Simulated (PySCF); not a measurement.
**doublet C2H7P+ at 3 levels**

We compute a comparison of 3 runs (U-wB97M-V/6-311+G**, UM06-2X/6-311+G**, UPBE0/6-311+G**) of doublet C2H7P+. The job is set up through a Python script.

Program for the calculation: PySCF 2.14.0.

1 further run of the same task is left out (set aside as unsound or not needed).

## 1. The structure to begin with

C2H7P+: 10 atoms, total charge +1, spin state doublet. As SMILES of the parent species, `CPC`. The coordinates come from a GFN2-xTB relaxation. That shape belongs to the parent species and isn't relaxed for this state.

Bond lengths: C1–P2 1.853 Å, P2–C3 1.853 Å, C1–H4 1.089 Å, C1–H5 1.088 Å, C1–H6 1.089 Å, P2–H7 1.403 Å, C3–H8 1.089 Å, C3–H9 1.088 Å, C3–H10 1.089 Å. Some angles: C1–P2–C3 98.4°, C1–P2–H7 95.3°, C3–P2–H7 95.3°, P2–C1–H4 111.5°, P2–C1–H5 109.1°, P2–C1–H6 108.8°, P2–C3–H8 108.8°, P2–C3–H9 109.0°, P2–C3–H10 111.5°, H4–C1–H5 109.6°.

## 2. The energy at U-wB97M-V/6-311+G(d,p) (run 1)

run.py

```python
from pyscf import gto, dft

system = gto.M(
    atom='''
C     -1.763398     1.058795    -1.704136
P      1.244838     1.658556    -0.015874
C      1.213696    -1.138825     2.089999
H     -1.889329    -0.890307    -2.350630
H     -1.894035     2.329560    -3.315071
H     -3.330850     1.459284    -0.431632
H      2.787441     0.555031    -1.868221
H     -0.195322    -0.846805     3.561907
H      3.056122    -1.326852     2.982517
H      0.770838    -2.858438     1.051122
''',
    spin=1,
    verbose=3,
    unit='bohr',
    max_memory=1860,
    basis='6-311+g**',
    charge=1,
)

mf = dft.UKS(system, xc='wb97m-v')
mf.grids.level = 5
mf.conv_tol = 1e-10
mf.nlcgrids.level = 1
mf.kernel()
if not mf.converged:
    mf = mf.newton().run(mf.mo_coeff, mf.mo_occ)

e_tot = mf.e_tot
print('E = %.10f Eh' % e_tot)
```

Command:

```
OMP_NUM_THREADS=1 python run.py
```

Output:

```text
WARN: HOMO -0.268349937213482 >= LUMO -0.268349937213478

converged SCF energy = -421.382504987234  <S^2> = 0.75151515  2S+1 = 2.0015146
E = -421.3825049872 Eh
```

Run time: 3.5 min. Hardware: 1 thread of Arm Neoverse V2, shared host; peak memory 0.71 GiB.

## 3. The energy at UM06-2X/6-311+G(d,p) (run 2)

input.py

```python
from pyscf import gto, dft

mol = gto.M(
    atom=[
    ('C', (-0.933150, 0.560290, -0.901790)),
    ('P', (0.658740, 0.877670, -0.008400)),
    ('C', (0.642260, -0.602640, 1.105980)),
    ('H', (-0.999790, -0.471130, -1.243900)),
    ('H', (-1.002280, 1.232750, -1.754260)),
    ('H', (-1.762610, 0.772220, -0.228410)),
    ('H', (1.475050, 0.293710, -0.988620)),
    ('H', (-0.103360, -0.448110, 1.884880)),
    ('H', (1.617230, -0.702140, 1.578280)),
    ('H', (0.407910, -1.512620, 0.556230)),
],
    basis='6-311+g**',
    max_memory=1860,
    spin=1,
    verbose=4,
    charge=1,
)

mf = dft.UKS(mol, xc='m06-2x')
mf.conv_tol = 1e-10
mf.grids.level = 5
mf.kernel()
if not mf.converged:
    mf = mf.newton().run(mf.mo_coeff, mf.mo_occ)

etot = mf.e_tot
print(f'total energy: {etot:.8f} hartree')
```

Command:

```
OMP_NUM_THREADS=1 python input.py
```

Output:

```text
PySCF version 2.14.0

[... 60 lines left out ...]
WARN: HOMO -0.27334998015238 >= LUMO -0.273349980152367
[... 54 lines left out ...]
converged SCF energy = -421.398182807794  <S^2> = 0.75264687  2S+1 = 2.0026451
total energy: -421.39818281 hartree
```

It took 2.2 min on 1 thread of Arm Neoverse V2, shared host; peak memory 0.71 GiB.

## 4. The energy at UPBE0/6-311+G(d,p) (run 3)

calc.py

```python
from pyscf import gto, dft

molecule = gto.M(
    atom='''
C     -0.933150     0.560290    -0.901790
P      0.658740     0.877670    -0.008400
C      0.642260    -0.602640     1.105980
H     -0.999790    -0.471130    -1.243900
H     -1.002280     1.232750    -1.754260
H     -1.762610     0.772220    -0.228410
H      1.475050     0.293710    -0.988620
H     -0.103360    -0.448110     1.884880
H      1.617230    -0.702140     1.578280
H      0.407910    -1.512620     0.556230
''',
    max_memory=1860,
    basis='6-311+g**',
    spin=1,
    charge=1,
    verbose=3,
)

mf = dft.UKS(molecule, xc='pbe0')
mf.grids.level = 5
mf.conv_tol = 1e-10
mf.kernel()
if not mf.converged:
    mf = mf.newton().run(mf.mo_coeff, mf.mo_occ)

e_final = mf.e_tot
print(f'total energy: {e_final:.8f} hartree')
```

Command:

```
OMP_NUM_THREADS=1 python calc.py
```

Output:

```text
WARN: HOMO -0.276601340289652 >= LUMO -0.276601340289655

converged SCF energy = -421.238424483758  <S^2> = 0.75240679  2S+1 = 2.0024053
total energy: -421.23842448 hartree
```

It took 50 s on 1 thread of Arm Neoverse V2, shared host; peak memory 0.65 GiB.

## 5. All runs side by side

```
run                level  nlc grid  energy (Eh)  HOMO energy (eV)  LUMO energy (eV)   ⟨S²⟩  wall time
  1  U-wB97M-V/6-311+G**         1  -421.382505            -17.08             -9.27  0.752    3.5 min
  2    UM06-2X/6-311+G**         –  -421.398183            -16.19            -10.16  0.753    2.2 min
  3      UPBE0/6-311+G**         –  -421.238424            -15.14            -11.17  0.752       50 s
```

## 6. Results

```
                                 quantity          value
                      run 3: total energy  -421.23842 Eh
run 3: HOMO energy (highest over α and β)      -15.14 eV
 run 3: LUMO energy (lowest over α and β)      -11.17 eV
                              run 3: ⟨S²⟩          0.752
```

In words: Totals of different functionals can't be ranked against each other. All runs together took 6.5 min, the longest 3.5 min.
